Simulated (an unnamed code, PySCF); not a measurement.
Species: magnesium atom, Mg, net charge 0, singlet state.

Property: triplet-singlet gap (E(triplet) - E(singlet); each state is the SCF solution reached for its spin), in eV. Cores are frozen in the correlated levels unless marked. Open shells are spin-unrestricted. Spin-orbit coupling is left out. No relativistic terms. CBS(X,Y): correlation extrapolated as X^-3; Hartree-Fock from the larger set. [CCSD(T)-MP2]/basis is that difference in the basis named.

| level | program | triplet-singlet gap (eV) |
|---|---|---|
| PBE0/def2-TZVPD | unnamed code | 2.54 |
| M06-2X/def2-TZVPD | PySCF | 3.05 |
| RI-MP2/def2-TZVPPD | unnamed code | 2.35 |
| SCS-MP2/def2-QZVPPD | unnamed code | 2.54 |
| CCSD/def2-SVPD | unnamed code | 2.54 |
| RI-MP2/CBS(def2-TZVPPD,def2-QZVPPD)+[CCSD(T)-MP2]/def2-SVPD | unnamed code | 2.67 |
| CCSD(T)/CBS(def2-TZVPPD,def2-QZVPPD) | unnamed code | 2.61 |

The unnamed code is an electronic-structure program.
